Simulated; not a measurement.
in.yaml

```yaml
crystal:
  periodic: [false, false, false]
  atoms:
    - {symbol: N, position_ang: [-0.767330, 0.007230, 0.007201]}
    - {symbol: C, position_ang: [0.635942, -0.005992, -0.005968]}
    - {symbol: H, position_ang: [1.018747, -1.037854, -0.004565]}
    - {symbol: H, position_ang: [1.041604, 0.508718, 0.878222]}
    - {symbol: H, position_ang: [1.024810, 0.500066, -0.902610]}
basis:
  gaussian: {orbitals: STO-3G}
total_charge: 1
magnetization: {spin_polarized: false, initial_magnetization: 1}
hamiltonian: {pseudopotentials: {relativity: none}}
correlation: {method: fic_mrcisd_q_relaxed, electrons: outside_noble_gas, active_space: {window: {electrons: 5, orbitals: 7}}}
scf: {lower_state_search: off}
```

```sh
$ dft run in.yaml --threads 1 --pin off --events-out ev --progress --plain --max-ram 2393MiB
```

Log:

```
these checks for a lower state are left out or cut short: stability, starts, cluster_reference, orbital_swaps, neighbouring_geometries, increment
176 factors; integrals over basis functions are off by at most 2.1e-5 eV
mean field evaluation 1: about -2516.0018 eV, gradient 8.8e0 eV
mean field evaluation 2: about -2516.0508 eV, gradient 8.8e0 eV
mean field evaluation 4: about -2516.7686 eV, gradient 1.6e0 eV
mean field evaluation 8: about -2516.7949 eV, gradient 1.6e-2 eV
mean field -2516.79486953 eV, -92.4905055104 hartree, gradient 8.3e-7 eV, S^2 0.750000; 0 other end points of the search recorded, 0 dependent functions left out
reference -2516.79486953 eV, -92.4905055104 hartree; 8, 7 occupied and 5, 6 virtual orbitals, 176 factors
state -2518.08255251 eV, -92.5378269871 hartree
contracted CI cycle   1: correlation -0.00000000 eV, -0.0000000000 hartree, residual 9.32e0 eV
contracted CI cycle   2: correlation -1.70354429 eV, -0.0626040980 hartree, residual 2.62e0 eV
contracted CI cycle   3: correlation -1.85233845 eV, -0.0680721826 hartree, residual 1.04e0 eV
contracted CI cycle   4: correlation -1.87394172 eV, -0.0688660882 hartree, residual 5.61e-1 eV
contracted CI cycle   5: correlation -1.88091179 eV, -0.0691222333 hartree, residual 2.69e-1 eV
contracted CI cycle   6: correlation -1.88228637 eV, -0.0691727483 hartree, residual 1.39e-1 eV
contracted CI cycle   7: correlation -1.88269278 eV, -0.0691876836 hartree, residual 6.84e-2 eV
contracted CI cycle   8: correlation -1.88279477 eV, -0.0691914315 hartree, residual 3.18e-2 eV
contracted CI cycle   9: correlation -1.88281455 eV, -0.0691921587 hartree, residual 1.31e-2 eV
contracted CI cycle  10: correlation -1.88281798 eV, -0.0691922845 hartree, residual 5.22e-3 eV
contracted CI cycle  11: correlation -1.88281855 eV, -0.0691923054 hartree, residual 2.15e-3 eV
contracted CI cycle  12: correlation -1.88281865 eV, -0.0691923091 hartree, residual 9.39e-4 eV
state -2518.08255251 eV, -92.5378269871 hartree; corrected -2520.06021469 eV, -92.6105047319 hartree
Total energy: -2520.06021469 eV, -92.6105047319 hartree
Checks for a lower state left out: stability, starts, cluster_reference, orbital_swaps, neighbouring_geometries, increment
```

Natural occupations: 1.9721 1.9571 0.9996 0.0324 0.0260 0.0118 0.0009.

Ran on 1 thread of Intel Xeon, shared host: 2 s wall, 0.16 GiB peak host memory.
